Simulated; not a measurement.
Input file:

```yaml
crystal:
  periodic: [false, false, false]
  atoms:
    - {symbol: Al, position_ang: [0.000000, -0.102375, 1.240559]}
    - {symbol: P, position_ang: [0.000000, 0.056330, -1.140390]}
    - {symbol: H, position_ang: [0.000000, 1.009496, 1.835423]}
basis:
  gaussian: {orbitals: 6-31G}
magnetization: {spin_polarized: false, initial_magnetization: 3}
correlation: {method: fic_mrcisd_q_relaxed, electrons: valence, active_space: {window: {electrons: 5, orbitals: 4}}}
```

```sh
$ dft run in.yaml --threads 1 --pin off --events-out ev --progress --plain --max-ram 2393MiB
```

Output:

```
310 factors; integrals over basis functions are off by at most 1.6e-4 eV
mean field evaluation 1: about -15865.4971 eV, gradient 6.4e0 eV
mean field evaluation 2: about -15865.5017 eV, gradient 6.4e0 eV
mean field evaluation 4: about -15866.1049 eV, gradient 5.8e-1 eV
mean field evaluation 8: about -15866.1147 eV, gradient 7.4e-3 eV
mean field evaluation 16: about -15865.2698 eV, gradient 2.8e0 eV
mean field -15866.11471236 eV, -583.0689612403 hartree, gradient 2.8e-6 eV, S^2 3.750000; 2 other end points of the search recorded, 0 dependent functions left out
reference -15866.11471236 eV, -583.0689612403 hartree; 16, 13 occupied and 12, 15 virtual orbitals, 310 factors
state -15866.11471236 eV, -583.0689612403 hartree
contracted CI cycle   1: correlation 0.00000000 eV, 0.0000000000 hartree, residual 7.98e0 eV
contracted CI cycle   2: correlation -1.62250818 eV, -0.0596260759 hartree, residual 1.27e0 eV
contracted CI cycle   3: correlation -1.68895874 eV, -0.0620680887 hartree, residual 5.38e-1 eV
contracted CI cycle   4: correlation -1.70050724 eV, -0.0624924884 hartree, residual 2.01e-1 eV
contracted CI cycle   5: correlation -1.70223520 eV, -0.0625559897 hartree, residual 7.17e-2 eV
contracted CI cycle   6: correlation -1.70245460 eV, -0.0625640525 hartree, residual 3.03e-2 eV
contracted CI cycle   7: correlation -1.70249219 eV, -0.0625654340 hartree, residual 1.33e-2 eV
contracted CI cycle   8: correlation -1.70249971 eV, -0.0625657103 hartree, residual 4.57e-3 eV
contracted CI cycle   9: correlation -1.70250049 eV, -0.0625657389 hartree, residual 1.47e-3 eV
state -15866.11471236 eV, -583.0689612403 hartree; corrected -15867.91806511 eV, -583.1352332316 hartree
WARN: 1 active orbitals are nearly empty or full. The corrections depend on them more than the energy does, and are more stable in an active space without them
Total energy: -15867.91806511 eV, -583.1352332316 hartree
```

Ran on 1 thread of Arm Neoverse V2, shared host: 0.72 s wall, 0.08 GiB peak host memory.
